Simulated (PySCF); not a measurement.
Gas-phase reaction: 4 SiH₃ + C₄H₈ (1-butene) ⇌ 4 CH₃SiH₂

Method: PySCF energies (xtb for GFN2) plus ideal-gas RRHO corrections (1 bar). † marks an energy on the PBE0/def2-TZVP geometry and frequencies; other levels use their own. Open shells (unrestricted): SiH₃ (multiplicity 2), CH₃SiH₂ (multiplicity 2); the rest are closed-shell singlets. GFN2 has no spin-polarisation term. CH₃SiH₂: computed as isolated molecules; such fragments, hydroxides, amides, oligomers or adducts are transient or little studied in the gas.

M06-2X/def2-TZVP† gives ΔH°(298 K) = -225 kJ.

### Question
What do GFN2-xTB, ωB97X-V/def2-TZVP†, PBE0/def2-TZVP give?

### Answer
GFN2-xTB: -9 kJ; ωB97X-V/def2-TZVP†: -224 kJ; PBE0/def2-TZVP: -233 kJ. For scale, ΔH°(298 K) is -225 kJ at this level, -222 kJ at ωB97M-V/def2-TZVP†, and runs from -250 to -9 kJ over the 19 levels computed.
